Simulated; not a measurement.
A run for the program: R-CCSD(T)/aug-cc-pV(T+d)Z on ClH3S (a complex), monomers drawn apart or pushed together. Files ending in .json are basis or fitting sets from the Basis Set Exchange.

Input:
```yaml
crystal:
  periodic: [false, false, false]
  atoms:
    - {symbol: Cl, position_ang: [-0.23466976, 0.31584645, -0.70187454]}
    - {symbol: H, position_ang: [-0.51165338, 0.48619689, 0.55671537]}
    - {symbol: S, position_ang: [-0.96609577, 0.63884328, 3.26037202]}
    - {symbol: H, position_ang: [0.32790261, 0.40429462, 3.53464211]}
    - {symbol: H, position_ang: [-1.28064919, -0.66566708, 3.32344396]}
basis:
  gaussian:
    orbitals: aug-cc-pV_T+d_Z.json
magnetization: {spin_polarized: false}
correlation: {method: ccsd_t, electrons: outside_noble_gas}
scf: {lower_state_search: off}
```

### Question
Give the final energy of this run.

### Answer
-859.2943 hartree (reference determinant -858.8264, T1 diagnostic 0.009).

### Question
How many basis functions does it have, and what does it roughly cost on one machine?

### Answer
179 functions; very roughly 30 core-seconds.
